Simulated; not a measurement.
# CH₅ radical: a reaction over two bond lengths

How does the energy of the system CH₄ + H, spin multiplicity 2 change over two coordinates at once? A grid of runs gives the map.

Computed with an electronic-structure code. Level: UKS PBE0-D4/def2-TZVP.

**1. Reference: CH₅ radical by itself**

File input.yaml:

```yaml
crystal:
  periodic: [false, false, false]
  atoms:
    - { symbol: H, position_ang: [0.746097, 0.050229, -0.500409] }
    - { symbol: C, position_ang: [-0.411796, -0.027651, 0.276253] }
    - { symbol: H, position_ang: [1.558537, 0.104746, -1.045401] }
    - { symbol: H, position_ang: [-0.651449, 1.025175, 0.499696] }
    - { symbol: H, position_ang: [-1.138514, -0.531185, -0.382648] }
    - { symbol: H, position_ang: [-0.102775, -0.621214, 1.15261] }
magnetization:
  spin_polarized: true
  initial_magnetization: 1
basis:
  gaussian: { orbitals: def2-TZVP }
hamiltonian:
  xc: pbe0
  dispersion: d4
output:
  forces: true
relax:
  f_tol: 0.02
  max_steps: 120
  constraints: [{ distance: [0, 2] }, { distance: [0, 1] }]
  escape_saddle: false
```

Started as:

```sh
dft run input.yaml --threads 1 --pin off --max-ram 2560MiB --backend cpu --events-out ev --progress --plain --runs-dir out
```

What it wrote, shortened:

```text
Warning: RAYON_NUM_THREADS=1 ignored (pool sized by the plan → 1); use --threads N
[...]
Functional definition: PBE0
[...]
400 factors; their error is unknown
[...]
mean field -1114.43000333 eV, -40.9545472347 hartree, gradient 4.8e-5 eV, S^2 0.761896; 0 other end points of the search recorded, 0 dependent functions left out
[...]
reference -1114.43002623 eV, -40.9545480761 hartree; 6, 5 occupied and 55, 56 virtual orbitals, 400 factors
relax step   1: F+E_penalty+E_count = -1114.46464808 eV  Δ(F+E_penalty+E_count) = +0.000e0 eV  max|allowed force component| = 5.392e-1 eV/Å  Δτ_max = 0.0000 Å  (24 SCF iters, accepted)
[...]
relax step   2: F+E_penalty+E_count = -1114.47822546 eV  Δ(F+E_penalty+E_count) = -1.358e-2 eV  max|allowed force component| = 1.410e-1 eV/Å  Δτ_max = 0.0123 Å  (29 SCF iters, accepted)
[...]
relax step   3: F+E_penalty+E_count = -1114.47934834 eV  Δ(F+E_penalty+E_count) = -1.123e-3 eV  max|allowed force component| = 4.159e-3 eV/Å  Δτ_max = 0.0044 Å  (31 SCF iters, accepted)
  distance H 0 - H 2 held at 0.979820 Å   reaction = +5.3205e-1 eV/Å
  distance H 0 - C 1 held at 1.396419 Å   reaction = +8.0362e-1 eV/Å
400 factors; their error is unknown
[...]
mean field -1114.44474560 eV, -40.9550890031 hartree, gradient 1.5e-5 eV, S^2 0.761880; 1 other end points of the search recorded, 0 dependent functions left out
[...]
reference -1114.44476836 eV, -40.9550898396 hartree; 6, 5 occupied and 55, 56 virtual orbitals, 400 factors
Total energy: -1114.47937110 eV, -40.9563614667 hartree
Atom 0 at     0.742463     0.049935    -0.497978 Å, force    -0.224760    -0.015119     0.150760 eV/Å
Atom 1 at    -0.415433    -0.027916     0.278682 Å, force     0.666779     0.044825    -0.447236 eV/Å
Atom 2 at     1.554917     0.104562    -1.042938 Å, force    -0.440752    -0.029627     0.295641 eV/Å
Atom 3 at    -0.647485     1.009905     0.496111 Å, force    -0.000497     0.004159     0.000577 eV/Å
Atom 4 at    -1.127558    -0.523828    -0.373351 Å, force    -0.002426    -0.001945    -0.002882 eV/Å
Atom 5 at    -0.106804    -0.612558     1.139576 Å, force     0.001656    -0.002294     0.003140 eV/Å
Dipole moment:    -0.133213    -0.008957     0.089353 e Å
```

Run time: 4.4 s. Hardware: 1 thread of Arm Neoverse V1, shared host; peak memory 0.1 GiB.

Relaxation path:

| step | energy from step 1 (eV) | largest force component (eV/Å) |
| --- | --- | --- |
| 1 | 0.0000 | 0.5392 |
| 2 | -0.0136 | 0.1410 |
| 3 | -0.0147 | 0.0042 |

Bond lengths before and after, largest changes first:

| bond | before (Å) | after (Å) | change (Å) |
| --- | --- | --- | --- |
| C2–H5 | 1.103 | 1.085 | -0.017 |
| C2–H6 | 1.103 | 1.085 | -0.017 |
| C2–H4 | 1.103 | 1.085 | -0.017 |

**2. Setting up the map**

The axes are (1) distance H1–H3 (bond that forms): 13 values from 0.666 to 1.866 Å; (2) distance H1–C2 (bond that breaks): 13 values from 0.963 to 2.463 Å.

Relaxed at each point: all other coordinates. Energies count from a guessed transition structure relaxed with its forming and breaking bonds held. Points are written as (first, second).

Of the runs on the grid, 3 are shown in the steps below; the others differ only in the two coordinates.

**3. Point (1.866 Å, 1.123 Å)**

File input.yaml:

```yaml
crystal:
  periodic: [false, false, false]
  atoms:
    - { symbol: H, position_ang: [0.496377, 0.03331, -0.332924] }
    - { symbol: C, position_ang: [-0.434804, -0.02923, 0.291672] }
    - { symbol: H, position_ang: [2.043644, 0.137499, -1.370741] }
    - { symbol: H, position_ang: [-0.721592, 0.990743, 0.544985] }
    - { symbol: H, position_ang: [-1.195272, -0.522343, -0.31272] }
    - { symbol: H, position_ang: [-0.188255, -0.609876, 1.17983] }
magnetization:
  spin_polarized: true
  initial_magnetization: 1
basis:
  gaussian: { orbitals: def2-TZVP }
hamiltonian:
  xc: pbe0
  dispersion: d4
output:
  forces: true
relax:
  f_tol: 0.02
  max_steps: 50
  escape_saddle: false
  constraints: [{ distance: [0, 2] }, { distance: [0, 1] }]
```

Started as:

```sh
dft run input.yaml --threads 1 --pin off --max-ram 2560MiB --backend cpu --events-out ev --progress --plain --runs-dir out
```

What it wrote, shortened:

```text
Warning: RAYON_NUM_THREADS=1 ignored (pool sized by the plan → 1); use --threads N
[...]
[... 1 set-up line as earlier in the session ...]
[...]
400 factors; their error is unknown
[...]
mean field -1114.91474668 eV, -40.9723612243 hartree, gradient 2.8e-5 eV, S^2 0.750543; 0 other end points of the search recorded, 0 dependent functions left out
[...]
reference -1114.91477201 eV, -40.9723621550 hartree; 6, 5 occupied and 55, 56 virtual orbitals, 400 factors
relax step   1: F+E_penalty+E_count = -1114.94369415 eV  Δ(F+E_penalty+E_count) = +0.000e0 eV  max|allowed force component| = 1.848e-1 eV/Å  Δτ_max = 0.0000 Å  (25 SCF iters, accepted)
[...]
relax step   2: F+E_penalty+E_count = -1114.95361733 eV  Δ(F+E_penalty+E_count) = -9.923e-3 eV  max|allowed force component| = 4.388e-2 eV/Å  Δτ_max = 0.0158 Å  (30 SCF iters, accepted)
[...]
  distance H 0 - C 1 held at 1.123000 Å   reaction = +8.8181e-1 eV/Å
400 factors; their error is unknown
[...]
mean field -1114.92539262 eV, -40.9727524551 hartree, gradient 2.1e-5 eV, S^2 0.750508; 1 other end points of the search recorded, 0 dependent functions left out
[...]
reference -1114.92541809 eV, -40.9727533912 hartree; 6, 5 occupied and 55, 56 virtual orbitals, 400 factors
Total energy: -1114.95427276 eV, -40.9738137807 hartree
Atom 0 at     0.510753     0.034259    -0.342569 Å, force    -0.847137    -0.056912     0.568220 eV/Å
Atom 1 at    -0.420428    -0.028270     0.282029 Å, force     0.732433     0.049174    -0.491284 eV/Å
Atom 2 at     2.058020     0.138483    -1.380382 Å, force     0.118427     0.007979    -0.079434 eV/Å
Atom 3 at    -0.735734     0.978439     0.553805 Å, force    -0.001279     0.001880     0.000973 eV/Å
Atom 4 at    -1.204264    -0.518116    -0.294511 Å, force    -0.002171    -0.000978    -0.000645 eV/Å
Atom 5 at    -0.208249    -0.604692     1.181730 Å, force    -0.000273    -0.001143     0.002169 eV/Å
Dipole moment:    -0.010609    -0.000712     0.007116 e Å
```

Run time: 4.5 s. Hardware: 1 thread of Arm Neoverse V1, shared host; peak memory 0.1 GiB.

On the map this point reads −0.47 eV.

**4. Point (1.278 Å, 1.030 Å)**

File input.yaml:

```yaml
crystal:
  periodic: [false, false, false]
  atoms:
    - { symbol: H, position_ang: [0.555924, 0.037382, -0.372859] }
    - { symbol: C, position_ang: [-0.298142, -0.020034, 0.200007] }
    - { symbol: H, position_ang: [1.615628, 0.108656, -1.083654] }
    - { symbol: H, position_ang: [-0.643878, 0.970849, 0.491385] }
    - { symbol: H, position_ang: [-1.106055, -0.505667, -0.345629] }
    - { symbol: H, position_ang: [-0.123377, -0.591086, 1.110852] }
magnetization:
  spin_polarized: true
  initial_magnetization: 1
basis:
  gaussian: { orbitals: def2-TZVP }
hamiltonian:
  xc: pbe0
  dispersion: d4
output:
  forces: true
relax:
  f_tol: 0.02
  max_steps: 50
  escape_saddle: false
  constraints: [{ distance: [0, 2] }, { distance: [0, 1] }]
```

Started as:

```sh
dft run input.yaml --threads 1 --pin off --max-ram 2560MiB --backend cpu --events-out ev --progress --plain --runs-dir out
```

What it wrote, shortened:

```text
Warning: RAYON_NUM_THREADS=1 ignored (pool sized by the plan → 1); use --threads N
[...]
[... 1 set-up line as earlier in the session ...]
[...]
400 factors; their error is unknown
[...]
mean field -1114.58643960 eV, -40.9602961616 hartree, gradient 3.7e-5 eV, S^2 0.752093; 0 other end points of the search recorded, 0 dependent functions left out
[...]
reference -1114.58646296 eV, -40.9602970200 hartree; 6, 5 occupied and 55, 56 virtual orbitals, 400 factors
relax step   1: F+E_penalty+E_count = -1114.61838585 eV  Δ(F+E_penalty+E_count) = +0.000e0 eV  max|allowed force component| = 2.030e-1 eV/Å  Δτ_max = 0.0000 Å  (27 SCF iters, accepted)
[...]
relax step   2: F+E_penalty+E_count = -1114.62787252 eV  Δ(F+E_penalty+E_count) = -9.487e-3 eV  max|allowed force component| = 7.469e-2 eV/Å  Δτ_max = 0.0136 Å  (29 SCF iters, accepted)
[...]
  distance H 0 - C 1 held at 1.030000 Å   reaction = -3.3949e0 eV/Å
400 factors; their error is unknown
mean field -1114.59769387 eV, -40.9607097484 hartree, gradient 2.3e-5 eV, S^2 0.752185; 1 other end points of the search recorded, 0 dependent functions left out
[...]
reference -1114.59771711 eV, -40.9607106024 hartree; 6, 5 occupied and 55, 56 virtual orbitals, 400 factors
Total energy: -1114.62974364 eV, -40.9618875556 hartree
Atom 0 at     0.541499     0.036416    -0.363184 Å, force     2.087746     0.140344    -1.400358 eV/Å
Atom 1 at    -0.312567    -0.021001     0.209682 Å, force    -2.815700    -0.189295     1.888633 eV/Å
Atom 2 at     1.601204     0.107681    -1.073979 Å, force     0.725889     0.048816    -0.486890 eV/Å
Atom 3 at    -0.629723     0.985605     0.482700 Å, force     0.000801    -0.005600    -0.000869 eV/Å
Atom 4 at    -1.098185    -0.511009    -0.365712 Å, force     0.003368     0.002629     0.003797 eV/Å
Atom 5 at    -0.102130    -0.597591     1.110594 Å, force    -0.002104     0.003105    -0.004313 eV/Å
Dipole moment:    -0.075472    -0.005075     0.050623 e Å
```

Run time: 4.7 s. Hardware: 1 thread of Arm Neoverse V1, shared host; peak memory 0.1 GiB.

Energy and force along the way:

| step | energy from step 1 (eV) | largest force component (eV/Å) |
| --- | --- | --- |
| 1 | 0.0000 | 0.2030 |
| 2 | -0.0095 | 0.0747 |
| 3 | -0.0113 | 0.0056 |

Bond lengths before and after, largest changes first:

| bond | before (Å) | after (Å) | change (Å) |
| --- | --- | --- | --- |
| C2–H6 | 1.089 | 1.090 | +0.001 |
| C2–H5 | 1.089 | 1.090 | +0.001 |
| C2–H4 | 1.089 | 1.090 | +0.001 |
| H1–C2 | 1.030 | 1.030 | +0.000 |

That is −0.15 eV from the zero.

**5. Point (1.742 Å, 1.867 Å)**

File input.yaml:

```yaml
crystal:
  periodic: [false, false, false]
  atoms:
    - { symbol: H, position_ang: [0.850216, 0.056965, -0.570272] }
    - { symbol: C, position_ang: [-0.697885, -0.046814, 0.46814] }
    - { symbol: H, position_ang: [2.294667, 0.154277, -1.539115] }
    - { symbol: H, position_ang: [-0.836439, 1.016002, 0.623954] }
    - { symbol: H, position_ang: [-1.324689, -0.545009, -0.261221] }
    - { symbol: H, position_ang: [-0.285771, -0.635318, 1.278618] }
magnetization:
  spin_polarized: true
  initial_magnetization: 1
basis:
  gaussian: { orbitals: def2-TZVP }
hamiltonian:
  xc: pbe0
  dispersion: d4
output:
  forces: true
relax:
  f_tol: 0.02
  max_steps: 50
  escape_saddle: false
  constraints: [{ distance: [0, 2] }, { distance: [0, 1] }]
```

Started as:

```sh
dft run input.yaml --threads 1 --pin off --max-ram 2560MiB --backend cpu --events-out ev --progress --plain --runs-dir out
```

What it wrote, shortened:

```text
Warning: RAYON_NUM_THREADS=1 ignored (pool sized by the plan → 1); use --threads N
[...]
[... 1 set-up line as earlier in the session ...]
[...]
400 factors; their error is unknown
[...]
mean field -1112.19701355 eV, -40.8724863736 hartree, gradient 3.3e-5 eV, S^2 0.847397; 0 other end points of the search recorded, 0 dependent functions left out
[...]
reference -1112.19703899 eV, -40.8724873088 hartree; 6, 5 occupied and 55, 56 virtual orbitals, 400 factors
relax step   1: F+E_penalty+E_count = -1112.23108674 eV  Δ(F+E_penalty+E_count) = +0.000e0 eV  max|allowed force component| = 1.521e-1 eV/Å  Δτ_max = 0.0000 Å  (28 SCF iters, accepted)
[...]
relax step   4: F+E_penalty+E_count = -1112.24123917 eV  Δ(F+E_penalty+E_count) = -1.142e-3 eV  max|allowed force component| = 1.394e-1 eV/Å  Δτ_max = 0.0100 Å  (33 SCF iters, accepted)
[...]
  distance H 0 - C 1 held at 1.866999 Å   reaction = +3.0440e0 eV/Å
400 factors; their error is unknown
[...]
mean field -1112.20815496 eV, -40.8728958130 hartree, gradient 2.4e-5 eV, S^2 0.842996; 1 other end points of the search recorded, 0 dependent functions left out
[...]
reference -1112.20818044 eV, -40.8728967494 hartree; 6, 5 occupied and 55, 56 virtual orbitals, 400 factors
Total energy: -1112.24209656 eV, -40.8741431439 hartree
Atom 0 at     0.870832     0.058615    -0.584084 Å, force    -1.696598    -0.115481     1.137929 eV/Å
Atom 1 at    -0.677259    -0.045687     0.454290 Å, force     2.522963     0.171099    -1.692205 eV/Å
Atom 2 at     2.315282     0.155947    -1.552927 Å, force    -0.829628    -0.055896     0.556461 eV/Å
Atom 3 at    -0.856046     1.005707     0.636579 Å, force    -0.000129     0.004315     0.000340 eV/Å
Atom 4 at    -1.341508    -0.542459    -0.240416 Å, force    -0.000604    -0.001819    -0.004664 eV/Å
Atom 5 at    -0.311201    -0.632020     1.286661 Å, force     0.003996    -0.002219     0.002140 eV/Å
Dipole moment:    -0.182879    -0.012229     0.122670 e Å
```

Run time: 6.6 s. Hardware: 1 thread of Arm Neoverse V1, shared host; peak memory 0.1 GiB.

The steps of the relaxation: (the energy doesn't fall at every step)

| step | energy from step 1 (eV) | largest force component (eV/Å) |
| --- | --- | --- |
| 1 | 0.0000 | 0.1521 |
| 2 | 0.0265 | 0.3324 |
| 3 | -0.0090 | 0.1141 |
| 4 | -0.0102 | 0.1394 |
| 5 | -0.0110 | 0.0047 |

Bonds that changed most:

| bond | before (Å) | after (Å) | change (Å) |
| --- | --- | --- | --- |
| C2–H4 | 1.083 | 1.082 | -0.001 |
| C2–H6 | 1.083 | 1.082 | -0.001 |
| C2–H5 | 1.083 | 1.082 | -0.001 |

Energy on the map's scale: 2.24 eV.

**6. The map**

169 points were computed. Energies in eV, from a guessed transition structure relaxed with its forming and breaking bonds held:

| distance H1–C2 (bond that breaks) (Å) ↓, distance H1–H3 (bond that forms) (Å) → | 0.666 | 0.720 | 0.794 | 0.878 | 0.970 | 1.068 | 1.171 | 1.278 | 1.389 | 1.504 | 1.621 | 1.742 | 1.866 |
| --- | --- | --- | --- | --- | --- | --- | --- | --- | --- | --- | --- | --- | --- |
| 2.463 | −0.17 | −0.30 | −0.29 | −0.11 | 0.23 | 0.65 | 1.14 | 1.64 | 2.13 | 2.59 | 2.95 | 3.23 | 3.43 |
| 2.308 | −0.15 | −0.28 | −0.28 | −0.10 | 0.22 | 0.64 | 1.11 | 1.60 | 2.07 | 2.49 | 2.83 | 3.09 | 3.28 |
| 2.157 | −0.11 | −0.25 | −0.25 | −0.09 | 0.22 | 0.62 | 1.07 | 1.53 | 1.97 | 2.35 | 2.66 | 2.89 | 3.06 |
| 2.010 | −0.05 | −0.21 | −0.22 | −0.07 | 0.22 | 0.59 | 1.01 | 1.43 | 1.82 | 2.16 | 2.42 | 2.61 | 2.76 |
| 1.867 | 0.03 | −0.14 | −0.17 | −0.05 | 0.21 | 0.55 | 0.92 | 1.28 | 1.61 | 1.88 | 2.09 | 2.24 | 2.34 |
| 1.728 | 0.14 | −0.05 | −0.11 | −0.03 | 0.18 | 0.46 | 0.77 | 1.07 | 1.32 | 1.52 | 1.66 | 1.76 | 1.82 |
| 1.594 | 0.29 | 0.07 | −0.05 | −0.02 | 0.13 | 0.34 | 0.56 | 0.77 | 0.95 | 1.08 | 1.17 | 1.22 | 1.26 |
| 1.465 | 0.47 | 0.20 | 0.03 | −0.02 | 0.04 | 0.16 | 0.30 | 0.42 | 0.52 | 0.60 | 0.64 | 0.67 | 0.68 |
| 1.343 | 0.70 | 0.38 | 0.12 | −0.01 | −0.04 | −0.02 | 0.03 | 0.08 | 0.12 | 0.14 | 0.15 | 0.16 | 0.16 |
| 1.228 | 1.00 | 0.61 | 0.27 | 0.04 | −0.08 | −0.15 | −0.18 | −0.19 | −0.21 | −0.22 | −0.23 | −0.25 | −0.26 |
| 1.123 | 1.42 | 0.97 | 0.54 | 0.22 | 0.01 | −0.13 | −0.23 | −0.30 | −0.35 | −0.39 | −0.43 | −0.45 | −0.47 |
| 1.030 | 2.01 | 1.50 | 0.99 | 0.60 | 0.31 | 0.11 | −0.04 | −0.15 | −0.23 | −0.30 | −0.35 | −0.39 | −0.41 |
| 0.963 | 2.66 | 2.10 | 1.55 | 1.10 | 0.76 | 0.52 | 0.33 | 0.19 | 0.09 | 0.01 | −0.05 | −0.09 | −0.13 |

On the same grid, ⟨S²⟩ (ħ²):

```csv
"distance H1–C2 (bond that breaks) (Å) ↓, distance H1–H3 (bond that forms) (Å) →",0.666,0.720,0.794,0.878,0.970,1.068,1.171,1.278,1.389,1.504,1.621,1.742,1.866
2.463,0.75,0.75,0.75,0.75,0.76,0.76,0.76,0.76,0.79,0.87,1.00,1.13,1.24
2.308,0.75,0.75,0.75,0.76,0.76,0.76,0.76,0.77,0.80,0.87,0.98,1.08,1.16
2.157,0.75,0.75,0.76,0.76,0.76,0.76,0.76,0.78,0.81,0.87,0.95,1.01,1.06
2.010,0.76,0.76,0.76,0.76,0.76,0.76,0.77,0.79,0.82,0.86,0.90,0.93,0.94
1.867,0.76,0.76,0.76,0.76,0.76,0.77,0.78,0.79,0.81,0.83,0.85,0.84,0.83
1.728,0.76,0.76,0.76,0.76,0.76,0.77,0.78,0.79,0.80,0.80,0.80,0.79,0.78
1.594,0.76,0.76,0.76,0.76,0.76,0.77,0.77,0.78,0.78,0.78,0.77,0.76,0.76
1.465,0.76,0.76,0.76,0.76,0.76,0.77,0.77,0.77,0.77,0.76,0.76,0.76,0.75
1.343,0.76,0.76,0.76,0.76,0.76,0.76,0.76,0.76,0.76,0.76,0.75,0.75,0.75
1.228,0.76,0.76,0.76,0.76,0.76,0.76,0.76,0.76,0.75,0.75,0.75,0.75,0.75
1.123,0.75,0.75,0.75,0.75,0.75,0.75,0.75,0.75,0.75,0.75,0.75,0.75,0.75
1.030,0.75,0.75,0.75,0.75,0.75,0.75,0.75,0.75,0.75,0.75,0.75,0.75,0.75
0.963,0.75,0.75,0.75,0.75,0.75,0.75,0.75,0.75,0.75,0.75,0.75,0.75,0.75
```

Energy (eV) at eleven even steps along the easiest path on the interpolated surface, from its minimum near (0.720 Å, 2.463 Å): −0.32, −0.29, −0.24, −0.14, −0.04, −0.04, −0.21, −0.31, −0.39, −0.45, −0.49.

**7. What came out**

| quantity | value |
| --- | --- |
| lowest point | (1.866 Å, 1.123 Å), −0.47 eV |
| highest computed point | (1.866 Å, 2.463 Å), 3.91 eV above the lowest |
| ⟨S²⟩ (ħ²) | 0.75 at (1.866 Å, 0.963 Å) to 1.24 at (1.866 Å, 2.463 Å); 0.75 at the lowest point |
| time for the whole task | 15 min on 1 thread, shared host |

The lowest computed point is at (1.866 Å, 1.123 Å), −0.47 eV from a guessed transition structure relaxed with its forming and breaking bonds held. It lies at the edge of the scanned range, so the true minimum may lie outside. The highest computed point, (1.866 Å, 2.463 Å), lies 3.91 eV above the lowest. Two valleys reach the map's edge, at (0.720 Å, 2.463 Å) and at (1.866 Å, 1.123 Å). On the interpolated surface the pass between them lies about 0.3 eV above the first of these points and 0.47 eV above the second.
